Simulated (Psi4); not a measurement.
# HF/STO-3G run of ClF (chlorine monofluoride)

Aim: the energy change on altering one bond length of ClF (chlorine monofluoride) at HF/STO-3G, from 2 runs. The job is set up through a QCSchema input.

The results are computed with Psi4 1.11.

5 further runs of the same task are left out: 4 that didn't finish, 1 set aside as unsound or not needed.

## (1) The structure to begin with

ClF: 2 atoms, total charge 0, spin state singlet. SMILES: `FCl`. The shape is that of a PBE0-D4/def2-TZVP optimisation.

Bond lengths: F1–Cl2 1.620 Å.

## (2) Energy and gradient at HF/STO-3G

job.json reads:

```json
{
 "schema_name": "qcschema_input",
 "schema_version": 1,
 "molecule": {
  "schema_name": "qcschema_molecule",
  "schema_version": 2,
  "symbols": ["F", "Cl"],
  "geometry": [0.0, 0.0, 0.05912953, 0.0, 0.0, 3.11986224],
  "molecular_charge": 0,
  "molecular_multiplicity": 1,
  "fix_symmetry": "c1",
  "fix_com": true,
  "fix_orientation": true
 },
 "driver": "gradient",
 "model": {
  "method": "scf",
  "basis": "STO-3G"
 },
 "keywords": {
  "reference": "rhf",
  "puream": true,
  "e_convergence": 1e-09,
  "d_convergence": 1e-08,
  "scf_type": "pk"
 }
}
```

Command:

```
psi4 --qcschema job.json -n 1 --memory 2200MB
```

stdout, cut to the lines that bear on the results:

```text
[...]
  Running in c1 symmetry.
[...]
  Nuclear repulsion =   49.988030480453162
[...]
  Multiplicity = 1
[...]
  Nalpha       = 13
  Nbeta        = 13
[...]
    Number of basis functions: 14
[...]
   @RHF iter   1:  -552.51196984075864   -5.38232e-01   9.45842e-03 DIIS/ADIIS
[...]
   @RHF iter   7:  -552.52897960910082   -1.13687e-13   4.68065e-10 DIIS
[...]
    Orbital Energies [Eh]
    ---------------------
    Doubly Occupied:
       1A   -103.780116     2A    -26.065710     3A    -10.457630
       4A     -7.902794     5A     -7.895694     6A     -7.895694
       7A     -1.570584     8A     -0.997743     9A     -0.613024
      10A     -0.613024    11A     -0.558694    12A     -0.412476
      13A     -0.412476
[...]
  @RHF Final Energy:  -552.52897960910082
   => Energetics <=
    Nuclear Repulsion Energy =             49.9880304804531619
    One-Electron Energy =                -866.6827039215170316
    Two-Electron Energy =                 264.1656938319630399
    Total Energy =                       -552.5289796091008157
[...]
 Multipole Moments:
 ------------------------------------------------------------------------------------
     Multipole            Electronic (a.u.)      Nuclear  (a.u.)        Total (a.u.)
 ------------------------------------------------------------------------------------
 L = 1.  Multiply by 2.5417464519 to convert [e a0] to [Debye]
 Dipole X            :         -0.0000000            0.0000000           -0.0000000
 Dipole Y            :          0.0000000            0.0000000            0.0000000
 Dipole Z            :        -53.7610910           53.5698238           -0.1912672
 Magnitude           :                                                    0.1912672
[...]
  -Total Gradient:
     Atom            X                  Y                   Z
    ------   -----------------  -----------------  -----------------
       1       -0.000000000000    -0.000000000000     0.063110487971
       2        0.000000000000     0.000000000000    -0.063110487982
[...]
```

The result, in JSON:

```text
{
 "driver": "gradient",
 "model": {
  "method": "scf",
  "basis": "STO-3G"
 },
 "success": true,
 "return_result": [-7.039488730628463e-17, -1.710415146109431e-17, 0.06311048797062296, 7.039488730628753e-17, 1.7104151461093214e-17, -0.06311048798181718],
 "properties": {
  "calcinfo_nbasis": 14,
  "calcinfo_nmo": 14,
  "calcinfo_nalpha": 13,
  "calcinfo_nbeta": 13,
  "calcinfo_natom": 2,
  "nuclear_repulsion_energy": 49.98803048045316,
  "return_energy": -552.5289796091008,
  "return_gradient": [-7.039488730628463e-17, -1.710415146109431e-17, 0.06311048797062296, 7.039488730628753e-17, 1.7104151461093214e-17, -0.06311048798181718],
  "scf_one_electron_energy": -866.682703921517,
  "scf_two_electron_energy": 264.16569383196304,
  "scf_dipole_moment": [-6.498564422763782e-17, 2.1596568637827397e-17, -0.19126717871942134],
  "scf_total_energy": -552.5289796091008,
  "scf_total_gradient": [-7.039488730628463e-17, -1.710415146109431e-17, 0.06311048797062296, 7.039488730628753e-17, 1.7104151461093214e-17, -0.06311048798181718],
  "scf_iterations": 7
 }
}
```

Wall time 3.6 s (1 thread of Intel Xeon at 2.50GHz (Skylake/Cascade Lake), shared host); peak memory 0.18 GiB.

## (3) The distorted shape, same level

clf.json reads:

```json
{
  "schema_name": "qcschema_input",
  "schema_version": 1,
  "molecule": {
    "schema_name": "qcschema_molecule",
    "schema_version": 2,
    "symbols": ["F", "Cl"],
    "geometry": [0.0, 0.0, -0.85914509, 0.0, 0.0, 3.11986224],
    "molecular_charge": 0,
    "molecular_multiplicity": 1,
    "fix_symmetry": "c1",
    "fix_com": true,
    "fix_orientation": true
  },
  "driver": "gradient",
  "model": {
    "method": "scf",
    "basis": "STO-3G"
  },
  "keywords": {
    "puream": true,
    "e_convergence": 1e-09,
    "d_convergence": 1e-08,
    "scf_type": "pk"
  }
}
```

Command:

```
psi4 --qcschema clf.json -n 1 --memory 2200MB
```

stdout, cut to the lines that bear on the results:

```text
[...]
  Running in c1 symmetry.
[...]
  Nuclear repulsion =   38.451801494922101
[...]
  Multiplicity = 1
[...]
  Nalpha       = 13
  Nbeta        = 13
[...]
    Number of basis functions: 14
[...]
   @RHF iter   1:  -552.43402316402808   -8.31023e-01   6.69837e-03 DIIS/ADIIS
[...]
   @RHF iter   7:  -552.44618243909645   -4.54747e-13   3.80419e-10 DIIS
[...]
    Orbital Energies [Eh]
    ---------------------
    Doubly Occupied:
       1A   -103.718368     2A    -26.116219     3A    -10.401621
       4A     -7.845896     5A     -7.840271     6A     -7.840271
       7A     -1.516283     8A     -0.974414     9A     -0.591731
      10A     -0.591731    11A     -0.439371    12A     -0.415181
      13A     -0.415181
[...]
  @RHF Final Energy:  -552.44618243909645
   => Energetics <=
    Nuclear Repulsion Energy =             38.4518014949221012
    One-Electron Energy =                -844.3828956158872643
    Two-Electron Energy =                 253.4849116818687378
    Total Energy =                       -552.4461824390964466
[...]
 Multipole Moments:
 ------------------------------------------------------------------------------------
     Multipole            Electronic (a.u.)      Nuclear  (a.u.)        Total (a.u.)
 ------------------------------------------------------------------------------------
 L = 1.  Multiply by 2.5417464519 to convert [e a0] to [Debye]
 Dipole X            :          0.0000000            0.0000000            0.0000000
 Dipole Y            :         -0.0000000            0.0000000           -0.0000000
 Dipole Z            :        -45.7751003           45.3053523           -0.4697480
 Magnitude           :                                                    0.4697480
[...]
  -Total Gradient:
     Atom            X                  Y                   Z
    ------   -----------------  -----------------  -----------------
       1        0.000000000000     0.000000000000    -0.148949466422
       2       -0.000000000000    -0.000000000000     0.148949466411
[...]
```

The result, in JSON:

```text
{
 "driver": "gradient",
 "model": {
  "method": "scf",
  "basis": "STO-3G"
 },
 "success": true,
 "return_result": [3.8469257464693357e-17, 3.522448379937263e-17, -0.14894946642217663, -3.846925746465127e-17, -3.522448379937243e-17, 0.14894946641127155],
 "properties": {
  "calcinfo_nbasis": 14,
  "calcinfo_nmo": 14,
  "calcinfo_nalpha": 13,
  "calcinfo_nbeta": 13,
  "calcinfo_natom": 2,
  "nuclear_repulsion_energy": 38.4518014949221,
  "return_energy": -552.4461824390964,
  "return_gradient": [3.8469257464693357e-17, 3.522448379937263e-17, -0.14894946642217663, -3.846925746465127e-17, -3.522448379937243e-17, 0.14894946641127155],
  "scf_one_electron_energy": -844.3828956158873,
  "scf_two_electron_energy": 253.48491168186874,
  "scf_dipole_moment": [1.2360446268978676e-15, -7.361317998742425e-16, -0.4697480171603914],
  "scf_total_energy": -552.4461824390964,
  "scf_total_gradient": [3.8469257464693357e-17, 3.522448379937263e-17, -0.14894946642217663, -3.846925746465127e-17, -3.522448379937243e-17, 0.14894946641127155],
  "scf_iterations": 7
 }
}
```

Run time: 4.2 s. Hardware: 1 thread of Intel Xeon at 2.50GHz (Skylake/Cascade Lake), shared host; peak memory 0.18 GiB.

## (4) Outcome

Level: HF/STO-3G.

```
                                                          quantity          value
                                         first shape: total energy  -552.52898 Eh
                                        first shape: dipole moment         0.49 D
                                          first shape: HOMO energy      -11.22 eV
                                          first shape: LUMO energy        7.22 eV
                                        first shape: HOMO–LUMO gap       18.45 eV
                             first shape: largest force on an atom     3.245 eV/Å
                                     distorted shape: total energy  -552.44618 Eh
                                    distorted shape: dipole moment         1.19 D
                                      distorted shape: HOMO energy      -11.30 eV
                                      distorted shape: LUMO energy        1.29 eV
                                    distorted shape: HOMO–LUMO gap       12.58 eV
                         distorted shape: largest force on an atom     7.659 eV/Å
energy change with the F1–Cl2 bond stretched from 1.620 to 2.106 Å       2.253 eV
```

**Reading.** With the F1–Cl2 bond stretched from 1.620 to 2.106 Å the energy rises by 2.25 eV (52 kcal/mol). The first shape isn't relaxed at this level, so the change isn't measured from a minimum. The minimal basis adds a large error of its own. The largest force (first shape) is 3.25 eV/Å: the shape isn't a stationary point for this species at this level.
